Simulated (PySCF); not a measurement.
One of the candidates below gave these computed data.

All candidates are C5H7N.

| technique | computed result |
| --- | --- |
| Polarisability | 64.8 au [B3LYP/def2-SVPD] |
| Couplings | largest of the computed one-bond spin–spin couplings (means over like bonds): 13C–1H +219.1, 13C–1H +178.0, 13C–1H +177.1 (×2), 13C–1H +157.5 (×2), 13C–13C +64.2, 15N–1H -50.5, 13C–13C +25.0 (×2), 13C–13C +23.4 (×2) Hz [B3LYP/pcJ-1, spin–dipole term left out for some pairs] |
| UV, strongest line | among the 8 lowest singlet transitions: S2 at 6.00 eV (207 nm, f = 0.316) [TDDFT B3LYP/def2-SVPD] |
| Triplet | lowest triplet excitation (Tamm–Dancoff): 4.22 eV [TDA B3LYP/def2-SVPD] |
| UV, first state | lowest singlet excitation: 5.02 eV (247 nm, f = 0.003) [TDDFT B3LYP/def2-SVPD] |
| Rotational structure | rotational constants A, B, C: 8.208, 2.934, 2.453 GHz [GFN2-xTB] |
| Dipole | 2.75 D [B3LYP/def2-SVPD] |
| 13C NMR | chemical shifts (computed TMS as zero) by class: 172.9 (1 C), 33.2 (2 C), 19.6 (1 C), 15.7 (1 C) ppm [GIAO PBE0/pcSseg-1] |

Gas-phase values; electronic properties from PySCF, density fitting. Levels stand in brackets. One conformer (not necessarily the lowest) at the GFN2-xTB geometry, without solvent, vibrations or thermal averaging. Each NMR value is the plain mean over a class of atoms that symmetry, rotation or inversion makes alike.

**Question.** Which candidate is it?
A. `[H]/N=C/C=C\C=C`
B. `C=C(C)CC#N`
C. `C#CC/C=N\C`
D. `C=NC1=CCC1`
E. `[H]/N=C\[C@]12C[C@H]1C2`

**Answer.** E. It is `[H]/N=C\[C@]12C[C@H]1C2`. Numbering: `[H]/[N:2]=[CH:3]\[C@:4]12[CH2:5][C@H:6]1[CH2:7]2`. Its formula, C5H7N, gives 3 degrees of unsaturation: 2 rings and 1 π bond in the structure found. 5 carbons fall into 4 classes; from least to most shielded: imine carbon [C3] (172.9 ppm), three-membered-ring carbon [C5/C7] (33.2 ppm, 2 C, up to 5.5 ppm apart in this geometry), sp3 carbon at a ring junction [C6] (19.6 ppm), sp3 carbon at a ring junction [C4] (15.7 ppm). The couplings run between: +219.1 Hz, sp3 carbon at a ring junction [C6] and its hydrogen; +178.0 Hz, imine carbon [C3] and its hydrogen; +177.1 Hz, three-membered-ring carbon [C5] and its hydrogen (with 1 like pair); +157.5 Hz, three-membered-ring carbon [C5] and its hydrogen (with 1 like pair); +64.2 Hz, imine carbon [C3] and sp3 carbon at a ring junction [C4]; -50.5 Hz, imine nitrogen [N2] and its hydrogen; +25.0 Hz, three-membered-ring carbon [C5] and sp3 carbon at a ring junction [C6] (with 1 like pair); +23.4 Hz, sp3 carbon at a ring junction [C4] and three-membered-ring carbon [C5] (with 1 like pair). S1 is mainly HOMO−1→LUMO (weight 0.78); the largest Löwdin shares of the orbital it empties are 0.56 on the imine nitrogen, 0.14 on the imine carbon, 0.09 on an sp3 carbon at a ring junction and 0.08 on the N–H hydrogen, of the orbital it fills 0.31 on the imine nitrogen, 0.31 on the imine carbon, 0.13 on an sp3 carbon at a ring junction and 0.07 on an sp3 carbon at a ring junction. The optimised geometry has point group C1 and is an asymmetric top.

The others, at the same levels:
- `C#CC/C=N\C` fails: it has 5 carbon classes against 4; its computed 13C shifts are 168.7 (1 C), 85.8 (1 C), 76.9 (1 C), 39.4 (1 C), 21.4 (1 C) ppm, rotational constant A is 16.353 GHz (against 8.208 GHz) and smallest rotational constant is 1.510 GHz (against 2.453 GHz).
- `[H]/N=C/C=C\C=C` fails: it has 5 carbon classes against 4; its computed 13C shifts are 167.9 (1 C), 147.0 (1 C), 141.5 (1 C), 139.4 (1 C), 129.7 (1 C) ppm, rotational constant A is 15.746 GHz (against 8.208 GHz) and smallest rotational constant is 1.456 GHz (against 2.453 GHz).
- `C=NC1=CCC1` fails: it has 5 carbon classes against 4; its computed 13C shifts are 155.9 (1 C), 151.1 (1 C), 143.4 (1 C), 28.3 (1 C), 25.6 (1 C) ppm, rotational constant A is 10.549 GHz (against 8.208 GHz) and smallest rotational constant is 2.185 GHz (against 2.453 GHz).
- `C=C(C)CC#N` fails: it has 5 carbon classes against 4; its computed 13C shifts are 146.1 (1 C), 122.6 (1 C), 122.0 (1 C), 27.8 (1 C), 24.6 (1 C) ppm, lowest singlet excitation is 6.72 eV (185 nm, f = 0.075) (against 5.02 eV) and lowest triplet excitation (Tamm–Dancoff) is 4.49 eV (against 4.22 eV).

Each candidate is one conformer, not necessarily the lowest. The conformers computed, where there is a choice (atom-mapped SMILES and torsion angles):
- `[H]/[N:2]=[CH:3]\[C@:4]12[CH2:5][C@H:6]1[CH2:7]2`: N2–C3–C4–C5 -179°
- `[CH:1]#[C:2][CH2:3]/[CH:4]=[N:5]\[CH3:6]`: C2–C3–C4–N5 180°
- `[H]/[N:6]=[CH:5]/[CH:4]=[CH:3]\[CH:2]=[CH2:1]`: C1–C2–C3–C4 180°, C3–C4–C5–N6 180°
- `[CH2:1]=[N:2][C:3]1=[CH:4][CH2:5][CH2:6]1`: C1–N2–C3–C4 180°
- `[CH2:1]=[C:2]([CH3:3])[CH2:4][C:5]#[N:6]`: C1–C2–C4–C5 113°

Time and hardware: 9 timed runs behind this (inputs of 13 atoms) took 11 to 30 s of wall time each (median 15 s), on one thread of Arm Neoverse V1 or Intel Xeon Platinum 8488C (where recorded). Of these: PBE0/pcSseg-1 NMR shielding (5 runs), 11 to 17 s each; TDDFT B3LYP/def2-SVPD (2 runs), 15 to 19 s each; B3LYP/pcJ-1 indirect spin-spin coupling, 30 s. Each time covers all that its run computed. Some hosts were shared, so the times are rough.
